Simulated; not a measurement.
fcc Pd, treated with r²SCAN (PAW).

A relaxed, unreconstructed slab of the (100) face has 8 atoms, two equal faces of 7.645 Å² each and an energy of -55884.2462 eV. A bulk cell of 2 atoms with the same orientation and in-plane k mesh has -13971.4792 eV. Energies are extrapolated to zero smearing.

Numerical settings: plane-wave cutoff 500 eV, 20×20×1 k mesh (along the axes of the cell as run), Fermi–Dirac smearing 0.1 eV, scalar-relativistic PAW data made under PBE.

Worked out: γ = (E_slab − N E_bulk per atom)/2A = [-55884.2462 − 8 × (-13971.4792/2)]/(2 × 7.645) = 0.1093 eV/Å². With 16.022 J/m² per eV/Å² this is 1.75 J/m², or 0.84 eV per surface cell and face.
